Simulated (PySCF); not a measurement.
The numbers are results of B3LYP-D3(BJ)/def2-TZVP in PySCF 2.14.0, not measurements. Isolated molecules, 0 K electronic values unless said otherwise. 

Reference species (SMILES): `C1[C@H]2[C@@H]1C2` (neutral, multiplicity 1).

| Quantity | Result |
|---|---|
| HOMO–LUMO gap | 8.24 eV |
| HOMO | -6.79 eV |
| dipole moment | 0.72 D |

Changed species: `CC#CC`.

**Question.** What does the change do to the HOMO–LUMO gap, HOMO and dipole moment?

**Answer.** the HOMO–LUMO gap falls by 0.27 eV, to 7.97 eV; the HOMO falls by 0.12 eV, to -6.91 eV; the dipole moment falls by 0.72 D, to 0.00 D.
